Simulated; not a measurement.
Species: CH2N (charge 0, doublet). It need not be the lowest isomer of its formula. 
Structure (B3LYP-D3(BJ)/def2-TZVP minimum search):
```xyz
4

C     -0.0120     0.0143    -0.5005
N      0.0177    -0.0210     0.7362
H      0.8654     0.3150    -1.0886
H     -0.9171    -0.2537    -1.0620
```
Charge 0, spin multiplicity 2.

Parts of the frozen-core correlation energy in cc-pVDZ (hartree). Frozen orbitals: 2; correlated occupied orbitals by spin: 6 and 5; virtual: 30 and 31. UHF or UKS for open shells. Spin-orbit coupling is left out. No relativistic terms.

```csv
term,value
reference (HF),-93.44034
MP2 opposite-spin,-0.18618
MP2 same-spin,___
CCSD correlation,___
(T),___
CCSDT minus CCSD(T),-0.00118
CCSDT(Q) minus CCSD(T),-0.00192
T1 diagnostic,0.043
largest doubles amplitude,0.134
<S^2> of the reference,0.935
```

### Question
Fill in the missing entries.

### Answer

- MP2 same-spin, value: -0.06044
- CCSD correlation, value: -0.28329
- (T), value: -0.00910
